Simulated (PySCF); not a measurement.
Someone meant to run MP2/6-31G* run with PySCF on CH5N, triplet, at the geometry of the source list (a higher spin typed on purpose: for a closed-shell molecule this is an excited state).

The PySCF input:
```python
from pyscf import gto, scf, mp

mol = gto.Mole()
mol.atom = '''
C    -0.56500000    0.09650000   -0.01810000
N     0.84900000   -0.09110000   -0.30040000
H    -1.13450000   -0.61880000   -0.61070000
H    -0.84960000    1.10190000   -0.32720000
H     1.13770000   -1.02450000   -0.02250000
H     1.40140000    0.56820000    0.23990000
'''
mol.basis = '6-31g*'
mol.spin = 2
mol.verbose = 3
mol.build()

mf = scf.UHF(mol)
mf.kernel()

pt = mp.MP2(mf)
pt.kernel()
print('E(MP2) = %.10f' % pt.e_tot)
```

What the program printed (banner, timings and long lists left out):

```
Traceback (most recent call last):
  File "input.py", line 15, in <module>
  File "site-packages/pyscf/gto/mole.py", line 2604, in build
  File "site-packages/pyscf/gto/mole.py", line 2392, in nelec
RuntimeError: Electron number 17 and spin 2 are not consistent
Note mol.spin = 2S = Nalpha - Nbeta, not 2S+1
```

Question: What went wrong, and how is it mended?

Answer: The line of atom 5 (H) was lost. The run stops with an error: `RuntimeError: Electron number 17 and spin 2 are not consistent`. Mend: put the missing hydrogen line back.
```diff
+    H    -0.83900000   -0.03220000    1.03900000
```
The mended run converges to -95.23621 Eh.
